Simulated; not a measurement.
The gradient vanishes at this geometry of [phosphine]+ (point group C3v).

```xyz
4

P      0.0219    -0.0065     0.2756
H     -0.5521     1.2679    -0.0187
H      1.3590    -0.1556    -0.2042
H     -0.8289    -1.1059    -0.0526
```
Charge +1, spin multiplicity 2.

Task: Is this stationary point a minimum or a saddle point for PBE/cc-pVDZ, unrestricted? Give the evidence from the Hessian.

Result: Minimum. Vibrational wavenumbers (cm⁻¹): 662, 986, 987, 2377, 2460, 2460. No other multiplicity that converged ends lower. At this point <S²> = 0.75.
